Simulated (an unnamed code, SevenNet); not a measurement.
For α-phase B, the machine-learned potential SevenNet-l3i5 (trained on PBE and PBE+U data) gives:

- equilibrium lattice constant a: 4.900 Å
- lattice parameter c: 12.547 Å

What does r²SCAN+rVV10 (unnamed code, plane waves, PAW) give for the same quantities?


- lattice constant a: 4.895 Å (shrinks by 0.1 %)
- lattice parameter c: 12.505 Å (decreases by 0.3 %)

Changes are worked out from the printed values.

Unless a cell is named, each level is at its own relaxed cell (SevenNet-l3i5 7.25, r²SCAN+rVV10 7.21 Å³/atom).

The unnamed code's density-functional and Hartree–Fock values are scalar-relativistic unless marked +SOC, with PAW data made under PBE.
